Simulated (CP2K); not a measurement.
# AlHClO (SMILES [O][AlH][Cl]): PM6, part 2 of 2

CP2K 2026.2. The steps go on from the part before.

## Step 3: The distorted shape

calc.inp

```
&GLOBAL
  PROJECT calc
  RUN_TYPE ENERGY_FORCE
  PRINT_LEVEL MEDIUM
&END GLOBAL
&FORCE_EVAL
  METHOD Quickstep
  &DFT
    CHARGE 0
    MULTIPLICITY 2
    UNRESTRICTED_KOHN_SHAM T
    &QS
      METHOD PM6
      EPS_DEFAULT 1.0E-10
      &SE
        &COULOMB
          CUTOFF [angstrom] 50
          RC_RANGE [angstrom] 0
        &END COULOMB
        &EXCHANGE
          CUTOFF [angstrom] 50
          RC_RANGE [angstrom] 0
        &END EXCHANGE
      &END SE
    &END QS
    &POISSON
      PERIODIC NONE
      POISSON_SOLVER ANALYTIC
    &END POISSON
    &SCF
      SCF_GUESS ATOMIC
      EPS_SCF 1.0E-06
      MAX_SCF 50
      &OT ON
        MINIMIZER CG
        PRECONDITIONER FULL_ALL
      &END OT
      &OUTER_SCF
        EPS_SCF 1.0E-06
        MAX_SCF 8
      &END OUTER_SCF
    &END SCF
    &PRINT
      &MOMENTS
        PERIODIC F
        REFERENCE COM
        MAX_MOMENT 1
      &END MOMENTS
      &MO_CUBES
        NLUMO 1
        NHOMO -1
        WRITE_CUBE F
      &END MO_CUBES
      &HIRSHFELD OFF
      &END HIRSHFELD
    &END PRINT
  &END DFT
  &SUBSYS
    &CELL
      ABC [angstrom] 14.8 14.3 14.7
      PERIODIC NONE
    &END CELL
    &COORD
      UNIT bohr
      O      0.5816917    -2.1625553     2.8045085
      Al     0.2237436     0.0925966     0.0294797
      Cl    -2.9729171    -0.3979763    -2.2087119
      H      2.3048990     2.1491855    -0.4115823
    &END COORD
    &TOPOLOGY
      &CENTER_COORDINATES
      &END CENTER_COORDINATES
    &END TOPOLOGY
  &END SUBSYS
  &PRINT
    &FORCES ON
    &END FORCES
  &END PRINT
&END FORCE_EVAL
```

Started as:

```console
$ OMP_NUM_THREADS=1 cp2k.psmp -i calc.inp > calc.out 2>&1
```

What it wrote:

```text
CP2K| version string:                                       CP2K version 2026.2
 CP2K| Input file name                                                  calc.inp

 GLOBAL| Basis set file name                                           BASIS_SET
 GLOBAL| Potential file name                                           POTENTIAL
 GLOBAL| Coordinate file name                                      __STD_INPUT__
 GLOBAL| Method name                                                        CP2K
 GLOBAL| Project name                                                       calc
 GLOBAL| Run type                                                   ENERGY_FORCE
 GLOBAL| FFT library                                                       FFTW3
 GLOBAL| Diagonalization library                                       ScaLAPACK
 GLOBAL| Global print level                                               MEDIUM
 GLOBAL| Total number of message passing processes                             1
 GLOBAL| Number of threads for this process                                    1
 GLOBAL| CPU model name                                                  UNKNOWN

 CELL| Volume [angstrom^3]:                                          3111.108000
 CELL| Vector a [angstrom]:      14.800     0.000     0.000   |a| =    14.800000
 CELL| Vector b [angstrom]:       0.000    14.300     0.000   |b| =    14.300000
 CELL| Vector c [angstrom]:       0.000     0.000    14.700   |c| =    14.700000
 CELL| Angle (b,c), alpha [degree]:                                    90.000000
 CELL| Angle (a,c), beta  [degree]:                                    90.000000
 CELL| Angle (a,b), gamma [degree]:                                    90.000000
 CELL| Numerically orthorhombic:                                             YES
 CELL| Periodicity                                                          NONE

 GENERATE|  Preliminary Number of Bonds generated:                             0
 GENERATE|  Achieved consistency in connectivity generation.

                                   2008 - 2015

 SEMIEMPIRICAL|                             Coulomb Integral cutoff/taper values
 SEMIEMPIRICAL| Cutoff [a.u.]                                             94.486
 SEMIEMPIRICAL| Taper  [a.u.]                                             94.486
 SEMIEMPIRICAL| Range  [a.u.]                                              0.000

 SEMIEMPIRICAL|                            Exchange Integral cutoff/taper values
 SEMIEMPIRICAL| Cutoff [a.u.]                                             94.486
 SEMIEMPIRICAL| Taper  [a.u.]                                             94.486
 SEMIEMPIRICAL| Range  [a.u.]                                              0.000

 ATOMIC KIND INFORMATION

  1. Atomic kind: O                                     Number of atoms:       1

     Orbital Basis Set                                             Oxygen_STO-6G

       Number of orbital shell sets:                                           2
       Number of orbital shells:                                               2
       Number of primitive Cartesian functions:                               12
       Number of Cartesian basis functions:                                    4
       Number of spherical basis functions:                                    4
       Norm type:                                                              2

     AE Potential information for                                         Oxygen
       Gaussian exponent of the core charge distribution:               3.753049
       Electronic configuration (s p d ...):                       2   4   0   0

  2. Atomic kind: Al                                    Number of atoms:       1

     Orbital Basis Set                                          Aluminium_STO-6G

       Number of orbital shell sets:                                           3
       Number of orbital shells:                                               3
       Number of primitive Cartesian functions:                               18
       Number of Cartesian basis functions:                                   10
       Number of spherical basis functions:                                    9
       Norm type:                                                              2

     AE Potential information for                                      Aluminium
       Gaussian exponent of the core charge distribution:               1.436369
       Electronic configuration (s p d ...):                       2   1   0   0

  3. Atomic kind: Cl                                    Number of atoms:       1

     Orbital Basis Set                                           Chlorine_STO-6G

       Number of orbital shell sets:                                           3
       Number of orbital shells:                                               3
       Number of primitive Cartesian functions:                               18
       Number of Cartesian basis functions:                                   10
       Number of spherical basis functions:                                    9
       Norm type:                                                              2

     AE Potential information for                                       Chlorine
       Gaussian exponent of the core charge distribution:               2.040608
       Electronic configuration (s p d ...):                       2   5   0   0

  4. Atomic kind: H                                     Number of atoms:       1

     Orbital Basis Set                                           Hydrogen_STO-6G

       Number of orbital shell sets:                                           1
       Number of orbital shells:                                               1
       Number of primitive Cartesian functions:                                6
       Number of Cartesian basis functions:                                    1
       Number of spherical basis functions:                                    1
       Norm type:                                                              2

     AE Potential information for                                       Hydrogen
       Gaussian exponent of the core charge distribution:              12.500000
       Electronic configuration (s p d ...):                       1   0   0   0

 MOLECULE KIND INFORMATION

 All atoms are their own molecule, skipping detailed information

 TOTAL NUMBERS AND MAXIMUM NUMBERS

  Total number of            - Atomic kinds:                                   4
                             - Atoms:                                          4
                             - Shell sets:                                     9
                             - Shells:                                         9
                             - Primitive Cartesian functions:                 54
                             - Cartesian basis functions:                     25
                             - Spherical basis functions:                     23

  Maximum angular momentum of the orbital basis functions:                     2

 MODULE QUICKSTEP: ATOMIC COORDINATES IN ANGSTROM

   Atom Kind Element         X             Y             Z       Z(eff)     Mass
      1    1 O     8      7.884568      6.009163      8.676441   6.0000  15.9994
      2    2 Al   13      7.695150      7.202538      7.207959   3.0000  26.9815
      3    3 Cl   17      6.003550      6.942938      6.023559   7.0000  35.4530
      4    4 H     1      8.796450      8.290837      6.974559   1.0000   1.0079

 SCF PARAMETERS         Density guess:                                    ATOMIC
                        --------------------------------------------------------
                        max_scf:                                              50
                        max_scf_history:                                       0
                        max_diis:                                              4
                        --------------------------------------------------------
                        eps_scf:                                        1.00E-06
                        eps_scf_history:                                0.00E+00
                        eps_diis:                                       0.00E+00
                        eps_eigval:                                     1.00E-05
                        --------------------------------------------------------
                        level_shift [a.u.]:                             0.000000
                        --------------------------------------------------------
                        Outer loop SCF in use
                        No variables optimised in outer loop
                        eps_scf                                         1.00E-06
                        max_scf                                                8
                        No outer loop optimization
                        step_size                                       5.00E-01

 PW_GRID| Information for grid number                                          1
 PW_GRID| Cutoff [a.u.]                                                      1.0
 PW_GRID| spherical cutoff:                                                   NO
 PW_GRID|   Bounds   1             -7       7                Points:          15
 PW_GRID|   Bounds   2             -7       7                Points:          15
 PW_GRID|   Bounds   3             -7       7                Points:          15
 PW_GRID| Volume element (a.u.^3)   6.221         Volume (a.u.^3)     20994.7977
 PW_GRID| Grid span                                                    FULLSPACE

 POISSON| Solver                                                        ANALYTIC
 POISSON| Periodicity                                                       NONE

 Extrapolation method: initial_guess

 Spin 1

 Number of electrons:                                                          9
 Number of occupied orbitals:                                                  9
 Number of molecular orbitals:                                                 9

 Spin 2

 Number of electrons:                                                          8
 Number of occupied orbitals:                                                  8
 Number of molecular orbitals:                                                 8

 Number of orbital functions:                                                 23
 Number of independent orbital functions:                                     23

 SCF WAVEFUNCTION OPTIMIZATION

  ----------------------------------- OT ---------------------------------------
  Minimizer      : CG                  : conjugate gradient
  Preconditioner : FULL_ALL            : diagonalization, state selective
  Precond_solver : DEFAULT
  Line search    : 2PNT                : 2 energies, one gradient
  stepsize       :    0.15000000                  energy_gap     :    0.08000000
  eps_taylor     :   0.10000E-15                  max_taylor     :             4
  ----------------------------------- OT ---------------------------------------

  Step     Update method      Time    Convergence         Total energy    Change
  ------------------------------------------------------------------------------
     1 OT CG       0.15E+00    0.0     0.17564603       -20.2399454446 -2.02E+01
     - OT LS       0.19E+00    0.0                      -21.3350698078
     2 OT CG       0.19E+00    0.0     0.11363129       -21.3857218869 -1.15E+00
     - OT LS       0.21E+00    0.0                      -21.9287087770
     3 OT CG       0.21E+00    0.0     0.08065700       -21.9085557511 -5.23E-01
     - OT LS       0.14E+00    0.0                      -22.0036055817
[... 91 lines of this table left out ...]
     - OT LS       0.39E+00    0.0                      -22.4051995096
    50 OT CG       0.39E+00    0.0     0.00002681       -22.4051995128 -4.94E-08

  Leaving inner SCF loop after reaching    50 steps.

  Core-core repulsion energy [eV]:                            471.35185379522176
  Core Hamiltonian energy [eV]:                              -996.39862791758810
  Two-electron integral energy [eV]:                         -169.25942040612458
  Electronic energy [eV]:                                   -1081.02833812065046

  Total energy [eV]:                                         -609.67648432542865

  Atomic reference energy [eV]:                               608.89179351501946
  Heat of formation [kcal/mol]:                               -18.09540140038724

  outer SCF iter =    1 RMS gradient =   0.27E-04 energy =        -22.4051995128

  ----------------------------------- OT ---------------------------------------
  Minimizer      : CG                  : conjugate gradient
  Preconditioner : FULL_ALL            : diagonalization, state selective
  Precond_solver : DEFAULT
  Line search    : 2PNT                : 2 energies, one gradient
  stepsize       :    0.15000000                  energy_gap     :    0.08000000
  eps_taylor     :   0.10000E-15                  max_taylor     :             4
  ----------------------------------- OT ---------------------------------------

  Step     Update method      Time    Convergence         Total energy    Change
  ------------------------------------------------------------------------------
     1 OT CG       0.15E+00    0.0     0.00002238       -22.4051995388 -2.60E-08
     - OT LS       0.60E+00    0.0                      -22.4051995648
     2 OT CG       0.60E+00    0.0     0.00000515       -22.4051996027 -6.39E-08
     - OT LS       0.11E+01    0.0                      -22.4051996072
     3 OT CG       0.11E+01    0.0     0.00000314       -22.4051996083 -5.56E-09
     - OT LS       0.20E+01    0.0                      -22.4051996113
[... 5 lines of this table left out ...]
     - OT LS       0.68E+00    0.0                      -22.4051996239
     7 OT CG       0.68E+00    0.0     0.00000094       -22.4051996255 -1.31E-09

  *** SCF run converged in     7 steps ***

  Core-core repulsion energy [eV]:                            471.35185379522176
  Core Hamiltonian energy [eV]:                              -996.39956777190218
  Two-electron integral energy [eV]:                         -169.25754683068953
  Electronic energy [eV]:                                   -1081.02834118724695

  Total energy [eV]:                                         -609.67648739202525

  Atomic reference energy [eV]:                               608.89179351501946
  Heat of formation [kcal/mol]:                               -18.09547211779086

  outer SCF iter =    2 RMS gradient =   0.94E-06 energy =        -22.4051996255
  outer SCF loop converged in   2 iterations or  112 steps

 POPULATION ANALYSIS

 # Atom  Element  Kind  Atomic population (alpha,beta)   Net charge  Spin moment
      1     O        1           3.733852     2.594068    -0.327921     1.139784
      2     Al       2           1.110419     1.245122     0.644459    -0.134702
      3     Cl       3           3.645995     3.644756    -0.290750     0.001239
      4     H        4           0.509734     0.516055    -0.025788    -0.006321
 # Total charge and spin         9.000000     8.000000     0.000000

 SE_DIPOLE| Dipole type                                             non-periodic
 SE_DIPOLE| Moment [a.u.]          -0.55604849      -0.67602875       0.25620449
 SE_DIPOLE| Moment [Debye]         -1.41333415      -1.71829353       0.65120679
 SE_DIPOLE| Derivative [a.u.]       0.00000000       0.00000000       0.00000000

 *** WARNING in qs_scf_post_se.F:140 :: Printing of MO cube files not ***
 *** implemented for Semi-Empirical method.                           ***

 ENERGY| Total FORCE_EVAL ( QS ) energy [hartree]            -22.405199625632417

 FORCES| Atomic forces [hartree/bohr]
 FORCES|   Atom     x               y               z               |f|
 FORCES|      1 -1.07139022E-02  5.36524364E-02 -6.79293897E-02   8.72225523E-02
 FORCES|      2  8.30089970E-03 -4.77727061E-02  5.94122167E-02   7.66873385E-02
 FORCES|      3  7.41309807E-03 -6.20533118E-04  7.11099535E-03   1.02910320E-02
 FORCES|      4 -5.00009561E-03 -5.25919715E-03  1.40617767E-03   7.39171471E-03
 FORCES| Sum     2.77555756E-16 -1.38777878E-17  1.17961196E-16
 FORCES| Total atomic force                                       3.01901697E-16

 MEMORY| Estimated peak process memory [MiB]                                 139

 -------------------------------------------------------------------------------
 ----                             MULTIGRID INFO                            ----
 -------------------------------------------------------------------------------
 total grid count     :          2970              cutoff [a.u.]            1.00

 -------------------------------------------------------------------------------
 -                                                                             -
 -                                T I M I N G                                  -
 -                                                                             -
 -------------------------------------------------------------------------------
 SUBROUTINE                       CALLS  ASD         SELF TIME        TOTAL TIME
                                MAXIMUM       AVERAGE  MAXIMUM  AVERAGE  MAXIMUM
 CP2K                                 1  1.0    0.003    0.003    1.087    1.087
 qs_forces                            1  2.0    0.000    0.000    1.079    1.079
 qs_energies                          1  3.0    0.000    0.000    1.077    1.077
 scf_env_do_scf                       1  4.0    0.000    0.000    1.073    1.073
 scf_env_do_scf_inner_loop          112  5.0    0.005    0.005    1.056    1.056
 qs_scf_new_mos                     112  6.0    0.000    0.000    0.958    0.958
 qs_scf_loop_do_ot                  112  7.0    0.000    0.000    0.958    0.958
 ot_scf_mini                        112  8.0    0.001    0.001    0.893    0.893
 dbcsr_multiply_generic            3089 11.0    0.052    0.052    0.838    0.838
 ot_mini                            112  9.0    0.000    0.000    0.471    0.471
 qs_ot_get_derivative               114 10.0    0.000    0.000    0.391    0.391
 make_m2s                          6178 12.0    0.025    0.025    0.343    0.343
 qs_ot_get_p                        228  9.0    0.001    0.001    0.298    0.298
 qs_ot_get_derivative_diag           98 11.0    0.001    0.001    0.274    0.274
 multiply_cannon                   3089 12.0    0.146    0.146    0.237    0.237
 -------------------------------------------------------------------------------

 -------------------------------------------------------------------------------
```

It took 1.3 s on 1 thread of Arm Neoverse V1, shared host.

## Step 4: Outcome

This closing draws on all 2 parts.

Level: PM6.

| quantity | value |
| --- | --- |
| first shape: total energy | -22.42175 Eh |
| first shape: dipole moment | 1.97 D |
| first shape: heat of formation | -28.5 kcal/mol |
| first shape: largest force on an atom | 0.302 eV/Å |
| distorted shape: total energy | -22.40520 Eh |
| distorted shape: dipole moment | 2.32 D |
| distorted shape: heat of formation at this unrelaxed shape | -18.1 kcal/mol |
| distorted shape: largest force on an atom | 4.485 eV/Å |
| energy change with the O1–Al2 bond stretched from 1.729 to 1.902 Å | 0.450 eV |

What this shows: With the O1–Al2 bond stretched from 1.729 to 1.902 Å the energy rises by 0.45 eV (10.4 kcal/mol). The first shape isn't relaxed at this level, so the change isn't measured from a minimum. The largest force (first shape) is 0.30 eV/Å: the shape isn't a stationary point for this species at this level.
